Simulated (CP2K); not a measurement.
# One shape, several levels: doublet C3H8S+

We compute a comparison of 3 runs (UHF/3-21G, PM6, GFN1-xTB) of doublet C3H8S+. 

The results are computed with CP2K 2026.2.

4 further runs of the same task are left out: 4 that didn't finish.

### Step 1. The structure to begin with

C3H8S+ has 12 atoms, charge +1, and is taken as a doublet. As SMILES of the parent species, `CC(C)S`. Geometry: relaxed at PBE0-D4/def2-TZVP. This is one conformer, not always the lowest. That shape belongs to the parent species and isn't relaxed for this state.

Bond lengths: C1–C2 1.518 Å, C2–C3 1.518 Å, C2–S4 1.822 Å, C1–H5 1.090 Å, C1–H6 1.094 Å, C1–H7 1.094 Å, C2–H8 1.095 Å, C3–H9 1.095 Å, C3–H10 1.094 Å, C3–H11 1.090 Å, S4–H12 1.344 Å. Some angles: C1–C2–C3 112.3°, C1–C2–S4 111.9°, C3–C2–S4 111.9°, C1–C2–H8 109.0°, C3–C2–H8 109.0°, S4–C2–H8 102.2°, C2–C1–H5 111.4°, C2–C1–H6 110.6°, C2–C1–H7 110.4°, C2–C3–H9 110.4°.

### Step 2. The energy at UHF/3-21G (run 1)

Contents of run.inp:

```
&GLOBAL
    PROJECT_NAME run
    RUN_TYPE ENERGY
    PRINT_LEVEL MEDIUM
&END GLOBAL

&FORCE_EVAL
    METHOD QUICKSTEP
    &DFT
        BASIS_SET_FILE_NAME ./3_21g.basis
        POTENTIAL_FILE_NAME POTENTIAL
        CHARGE 1
        MULTIPLICITY 2
        UKS T
        &QS
            METHOD GAPW
            EPS_DEFAULT 1.0E-10
        &END QS
        &MGRID
            CUTOFF 280
            REL_CUTOFF 50
            NGRIDS 4
        &END MGRID
        &POISSON
            PERIODIC NONE
            POISSON_SOLVER MULTIPOLE
        &END POISSON
        &SCF
            SCF_GUESS ATOMIC
            EPS_SCF 1.0E-06
            MAX_SCF 50
            &OT ON
                MINIMIZER CG
                PRECONDITIONER FULL_SINGLE_INVERSE
            &END OT
            &OUTER_SCF
                EPS_SCF 1.0E-06
                MAX_SCF 5
            &END OUTER_SCF
        &END SCF
        &XC
            &XC_FUNCTIONAL NONE
            &END XC_FUNCTIONAL
            # exact exchange
            &HF
                FRACTION 1
                &SCREENING
                    EPS_SCHWARZ 1.0E-10
                    SCREEN_ON_INITIAL_P F
                &END SCREENING
                &INTERACTION_POTENTIAL
                    POTENTIAL_TYPE COULOMB
                &END INTERACTION_POTENTIAL
                &MEMORY
                    MAX_MEMORY 1050
                &END MEMORY
            &END HF
        &END XC
        # extra output
        &PRINT
            &MOMENTS
                PERIODIC F
                REFERENCE COM
                MAX_MOMENT 1
            &END MOMENTS
            &MO_CUBES
                NLUMO 5
                NHOMO -1
                WRITE_CUBE F
            &END MO_CUBES
            &LOWDIN ON
            &END LOWDIN
            &HIRSHFELD OFF
            &END HIRSHFELD
        &END PRINT
    &END DFT
    &SUBSYS
        # box in angstrom
        &CELL
            ABC [angstrom] 10.2 10.7 10.3
            PERIODIC NONE
        &END CELL
        &COORD
            C     -0.718200     0.903300    -0.645500
            C      0.229200    -0.261600    -0.424100
            C      0.999400    -0.139100     0.877800
            S     -0.623700    -1.866000    -0.560300
            H     -1.246200     0.810700    -1.595000
            H     -1.464100     0.948900     0.153100
            H     -0.167900     1.849300    -0.642300
            H      0.939900    -0.306500    -1.256300
            H      1.569200     0.795200     0.898300
            H      0.314200    -0.130300     1.730200
            H      1.691000    -0.971700     1.009800
            H     -1.445700    -1.687500     0.488200
        &END COORD
        &TOPOLOGY
            &CENTER_COORDINATES
            &END CENTER_COORDINATES
        &END TOPOLOGY
        &KIND C
            BASIS_SET 3-21G
            POTENTIAL ALL
            LEBEDEV_GRID 194
            RADIAL_GRID 100
        &END KIND
        &KIND S
            BASIS_SET 3-21G
            POTENTIAL ALL
            LEBEDEV_GRID 194
            RADIAL_GRID 100
        &END KIND
        &KIND H
            BASIS_SET 3-21G
            POTENTIAL ALL
            LEBEDEV_GRID 194
            RADIAL_GRID 100
        &END KIND
    &END SUBSYS
&END FORCE_EVAL
```

Started as:

```sh
$ OMP_NUM_THREADS=1 cp2k.psmp -i run.inp -o run.out
```

What it wrote:

```text
CP2K| version string:                                       CP2K version 2026.2
[...]
 GLOBAL| Method name                                                        CP2K
[...]
 GLOBAL| Run type                                                         ENERGY
[...]
 DFT| Spin unrestricted (spin-polarized) Kohn-Sham calculation               UKS
 DFT| Multiplicity                                                             2
[...]
 DFT| Charge                                                                   1
[...]
 QS| Method:                                                                GAPW
[...]
 QS| Density cutoff [a.u.]:                                                140.0
[...]
 QS| Relative density cutoff [a.u.]:                                        25.0
[...]
                             - Atoms:                                         12
[...]
                             - Spherical basis functions:                     56
[...]
 Number of electrons:                                                         21
[...]
     1 OT CG       0.80E-01    1.1     0.58725970      -487.9888600926 -4.88E+02
[...]
    19 OT CG       0.12E-01    0.5     0.00000076      -512.8628110766 -1.96E-11
  *** SCF run converged in    19 steps ***
[...]
  Overlap energy of the core charge distribution:               0.00000612142198
  Self energy of the core charge distribution:               -270.56552365694881
  Core Hamiltonian energy:                                   -244.08015211685614
  Hartree energy:                                              88.42434109881151
  Exchange-correlation energy:                                  0.00000000000000
  Hartree-Fock Exchange energy:                               -43.05141488296209
[...]
                     Mulliken Population Analysis
 #  Atom  Element  Kind  Atomic population (alpha,beta) Net charge  Spin moment
       1     C        1         3.303944     3.271159    -0.575103     0.032785
       2     C        1         3.304987     3.424893    -0.729880    -0.119905
       3     C        1         3.304165     3.271341    -0.575506     0.032824
       4     S        2         8.203280     7.060993     0.735728     1.142287
       5     H        3         0.368708     0.371601     0.259691    -0.002892
       6     H        3         0.376444     0.379346     0.244211    -0.002902
       7     H        3         0.349849     0.345849     0.304302     0.003999
       8     H        3         0.325722     0.321127     0.353151     0.004595
       9     H        3         0.350064     0.346094     0.303843     0.003970
      10     H        3         0.376485     0.379392     0.244123    -0.002908
      11     H        3         0.368593     0.371490     0.259917    -0.002897
      12     H        3         0.367760     0.456717     0.175524    -0.088957
[...]
  Dipole moment [Debye]
    X= -0.9323081E+00 Y= -0.6950267E+00 Z=  0.5764513E+00  Total=      1.2979048
[...]
 HOMO - LUMO gap [eV] :   11.354776
 ENERGY| Total FORCE_EVAL ( QS ) energy [hartree]           -512.862811076555431
[...]
```

Run time: 3 min. Hardware: 1 thread of Arm Neoverse V1, shared host; peak memory 0.59 GiB.

### Step 3. A single-point energy at PM6 (run 2)

Contents of molecule.xyz:

```xyz
12

C     -0.718200     0.903300    -0.645500
C      0.229200    -0.261600    -0.424100
C      0.999400    -0.139100     0.877800
S     -0.623700    -1.866000    -0.560300
H     -1.246200     0.810700    -1.595000
H     -1.464100     0.948900     0.153100
H     -0.167900     1.849300    -0.642300
H      0.939900    -0.306500    -1.256300
H      1.569200     0.795200     0.898300
H      0.314200    -0.130300     1.730200
H      1.691000    -0.971700     1.009800
H     -1.445700    -1.687500     0.488200
```

Contents of gas.inp:

```
&GLOBAL
 PROJECT_NAME gas
 RUN_TYPE ENERGY
 PRINT_LEVEL MEDIUM
&END
&FORCE_EVAL
 METHOD Quickstep
 &DFT
  CHARGE 1
  MULTIPLICITY 2
  UNRESTRICTED_KOHN_SHAM T
  &QS
   METHOD PM6
   EPS_DEFAULT 1.0E-10
   &SE
    &COULOMB
     CUTOFF [angstrom] 50
     RC_RANGE [angstrom] 0
    &END
    &EXCHANGE
     CUTOFF [angstrom] 50
     RC_RANGE [angstrom] 0
    &END
   &END
  &END
  ! no periodic images
  &POISSON
   PERIODIC NONE
   POISSON_SOLVER ANALYTIC
  &END
  &SCF
   SCF_GUESS ATOMIC
   EPS_SCF 1.0E-06
   MAX_SCF 150
   ADDED_MOS 8
   &DIAGONALIZATION
    ALGORITHM STANDARD
   &END
   &MIXING
    METHOD DIRECT_P_MIXING
    ALPHA 0.4
   &END
  &END
  ! extra output
  &PRINT
   &MOMENTS
    PERIODIC F
    REFERENCE COM
    MAX_MOMENT 1
   &END
   &MO ON
    ENERGIES T
    OCCUPATION_NUMBERS T
    NDIGITS 6
    &EACH
     QS_SCF 0
    &END
    ADD_LAST NUMERIC
   &END
   &HIRSHFELD OFF
   &END
  &END
 &END
 ! atoms, cell and kinds
 &SUBSYS
  &CELL
   ABC 11.2 11.7 11.3
   PERIODIC NONE
  &END
  &TOPOLOGY
   COORD_FILE_NAME molecule.xyz
   COORD_FILE_FORMAT XYZ
   &CENTER_COORDINATES
   &END
  &END
 &END
&END
```

Started as:

```sh
$ OMP_NUM_THREADS=1 cp2k.psmp gas.inp > gas.out
```

What it wrote:

```text
CP2K| version string:                                       CP2K version 2026.2
[...]
 GLOBAL| Method name                                                        CP2K
[...]
 GLOBAL| Run type                                                         ENERGY
[...]
                             - Atoms:                                         12
[...]
                             - Spherical basis functions:                     29
[...]
 Number of electrons:                                                         13
[...]
     1 P_Mix/Diag. 0.40E+00    0.0     0.40693002       -16.6117422980 -1.66E+01
[...]
    31 DIIS/Diag.  0.19E-06    0.0     0.00000068       -23.6180282693  1.35E-12
  *** SCF run converged in    31 steps ***
  Core-core repulsion energy [eV]:                           1762.65315065925870
  Core Hamiltonian energy [eV]:                              -984.01468981141704
  Two-electron integral energy [eV]:                        -2842.63538803792744
  Electronic energy [eV]:                                   -2405.33238383038088
  Total energy [eV]:                                         -642.67923317112206
  Atomic reference energy [eV]:                               650.50912439295769
  Heat of formation [kcal/mol]:                               180.56159534556926
[...]
 SE_DIPOLE| Moment [Debye]          1.23853986       2.20249259       0.11064113
 SE_DIPOLE| Derivative [a.u.]       0.00000000       0.00000000       0.00000000
 ENERGY| Total FORCE_EVAL ( QS ) energy [hartree]            -23.618028269307416
[...]
```

Run time: 0.34 s. Hardware: 1 thread of Arm Neoverse V1, shared host.

### Step 4. The energy at GFN1-xTB (run 3)

Contents of molecule.pdb:

```
HETATM    1 C    MOL A   1      -0.718   0.903  -0.646  1.00  0.00           C
HETATM    2 C    MOL A   1       0.229  -0.262  -0.424  1.00  0.00           C
HETATM    3 C    MOL A   1       0.999  -0.139   0.878  1.00  0.00           C
HETATM    4 S    MOL A   1      -0.624  -1.866  -0.560  1.00  0.00           S
HETATM    5 H    MOL A   1      -1.246   0.811  -1.595  1.00  0.00           H
HETATM    6 H    MOL A   1      -1.464   0.949   0.153  1.00  0.00           H
HETATM    7 H    MOL A   1      -0.168   1.849  -0.642  1.00  0.00           H
HETATM    8 H    MOL A   1       0.940  -0.306  -1.256  1.00  0.00           H
HETATM    9 H    MOL A   1       1.569   0.795   0.898  1.00  0.00           H
HETATM   10 H    MOL A   1       0.314  -0.130   1.730  1.00  0.00           H
HETATM   11 H    MOL A   1       1.691  -0.972   1.010  1.00  0.00           H
HETATM   12 H    MOL A   1      -1.446  -1.688   0.488  1.00  0.00           H
END
```

Contents of calc.inp:

```
&GLOBAL
 PROJECT calc
 RUN_TYPE ENERGY
 PRINT_LEVEL MEDIUM
&END GLOBAL

&FORCE_EVAL
 METHOD QS
 &DFT
  CHARGE 1
  MULTIPLICITY 2
  UKS T
  &QS
   METHOD XTB
   EPS_DEFAULT 1.0E-10
   &XTB
    GFN_TYPE 1
    CHECK_ATOMIC_CHARGES F
   &END XTB
  &END QS
  &POISSON
   PERIODIC NONE
   POISSON_SOLVER ANALYTIC
  &END POISSON
  &SCF
   SCF_GUESS ATOMIC
   EPS_SCF 1.0E-06
   MAX_SCF 40
   &OT ON
    MINIMIZER CG
    PRECONDITIONER FULL_SINGLE_INVERSE
   &END OT
   &OUTER_SCF
    EPS_SCF 1.0E-06
    MAX_SCF 10
   &END OUTER_SCF
  &END SCF
  &PRINT
   &MOMENTS
    PERIODIC F
    REFERENCE COM
    MAX_MOMENT 1
   &END MOMENTS
   &MO_CUBES
    NLUMO 3
    NHOMO -1
    WRITE_CUBE F
   &END MO_CUBES
   &HIRSHFELD OFF
   &END HIRSHFELD
  &END PRINT
 &END DFT
 &SUBSYS
  &CELL
   ABC [angstrom] 11.2 11.7 11.3
   PERIODIC NONE
  &END CELL
  &TOPOLOGY
   COORD_FILE_NAME molecule.pdb
   COORD_FILE_FORMAT PDB
   CONN_FILE_FORMAT OFF
   &CENTER_COORDINATES
   &END CENTER_COORDINATES
  &END TOPOLOGY
 &END SUBSYS
&END FORCE_EVAL
```

Started as:

```sh
$ OMP_NUM_THREADS=1 cp2k.psmp calc.inp > calc.out
```

What it wrote:

```text
CP2K| version string:                                       CP2K version 2026.2
[...]
 GLOBAL| Method name                                                        CP2K
[...]
 GLOBAL| Run type                                                         ENERGY
[...]
                             - Atoms:                                         12
[...]
                             - Spherical basis functions:                     37
[...]
 Number of electrons:                                                         13
[...]
     1 OT CG       0.80E-01    0.0     0.01945892       -13.7812955556 -1.38E+01
[...]
    20 OT CG       0.24E+00    0.0     0.00000062       -13.8132352746 -1.28E-10
  *** SCF run converged in    20 steps ***
[...]
 TB_DIPOLE| Moment [Debye]         -0.27688116       1.13230321       1.08704512
 TB_DIPOLE| Derivative [a.u.]       0.00000000       0.00000000       0.00000000
[...]
 ENERGY| Total FORCE_EVAL ( QS ) energy [hartree]            -13.813235274605605
[...]
```

Wall time 0.75 s (1 thread of Arm Neoverse V1, shared host).

### Step 5. The series

| run | level | scheme | iteration cap | energy (Eh) | HOMO energy (eV) | LUMO energy (eV) | wall time |
| --- | --- | --- | --- | --- | --- | --- | --- |
| 1 | UHF/3-21G | GAPW | 50 | -512.862811 | -18.40 | -7.04 | 3 min |
| 2 | PM6 | – | 150 | -23.618028 | -16.10 | -8.27 | 0.34 s |
| 3 | GFN1-xTB | – | 40 | -13.813235 | -18.68 | – | 0.75 s |

### Step 6. Summary of results

```
                                 quantity          value
                      run 3: total energy   -13.81324 Eh
run 3: HOMO energy (highest over α and β)      -18.68 eV
                 run 3: dispersion energy  -10.59 kJ/mol
```

In words: Force-field and semi-empirical energies have zeros of their own, so their totals don't compare. All runs together took 3 min, the longest 3 min.
